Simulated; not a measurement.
Input:

```yaml
crystal:
  periodic: [false, false, false]
  atoms:
    - { symbol: B, position_ang: [-0.299671, 0.325053, -0.311356] }
    - { symbol: O, position_ang: [0.754228, -0.860968, -0.0924] }
    - { symbol: H, position_ang: [-1.048194, 0.084924, -1.217158] }
    - { symbol: H, position_ang: [0.175111, 1.421942, -0.177253] }
    - { symbol: H, position_ang: [-0.176611, -0.574136, 0.740345] }
    - { symbol: H, position_ang: [-0.983685, 0.075724, 0.80955] }
    - { symbol: H, position_ang: [1.578822, -0.472537, 0.248169] }
basis:
  gaussian: { orbitals: def2-TZVP }
hamiltonian:
  xc: pbe
phonons: {}
```

Run as:

```bash
$ dft run input.yaml --threads 2 --pin off --max-ram 3072MiB --backend cpu --events-out ev --progress --plain --runs-dir out
```

Hardware: 2 threads of AMD EPYC 7R43 64-Core Processor (Zen 3), with other jobs on the host.

Task: Roughly how long does this run take, and how much memory?

Result: 16 s, with a peak of 0.14 GiB, for 0 ionic steps.
